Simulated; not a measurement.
System: chalcopyrite ZnSiP2. Method: r²SCAN (PAW).

Numerical settings: plane-wave cutoff 600 eV, 10×10×10 k mesh, scalar-relativistic PAW data made under PBE.

Cell (measured lattice):

```
ZnP2Si
1.0
   -2.69960     2.69960     5.21750
    2.69960    -2.69960     5.21750
    2.69960     2.69960    -5.21750
Zn Si P
2 2 4
Direct
  0.00000   0.00000   0.00000
  0.75000   0.25000   0.50000
  0.50000   0.50000   0.00000
  0.25000   0.75000   0.50000
  0.87500   0.85783   0.48283
  0.14217   0.62500   0.01717
  0.37500   0.39217   0.51717
  0.60783   0.12500   0.98283
```

What does this level give for the polycrystal shear modulus (Hill average), elastic constant C66, elastic constant C33, elastic constant C11, elastic constant C12, elastic constant C13 and elastic constant C44?


- polycrystal shear modulus (Hill average): 59.5 GPa
- elastic constant C66: 74.1 GPa
- elastic constant C33: 144 GPa
- elastic constant C11: 148 GPa
- elastic constant C12: 59.2 GPa
- elastic constant C13: 66.5 GPa
- elastic constant C44: 77.3 GPa

Note: the cell isn't this level's own, so it is under some stress, which shifts stiffness and frequencies.

Elastic constants are with the ions relaxed.

Static lattice: no zero-point or thermal effects.

It cost about 4 core-hours (a rough figure) of CPU time.

The program is a first-principles code.
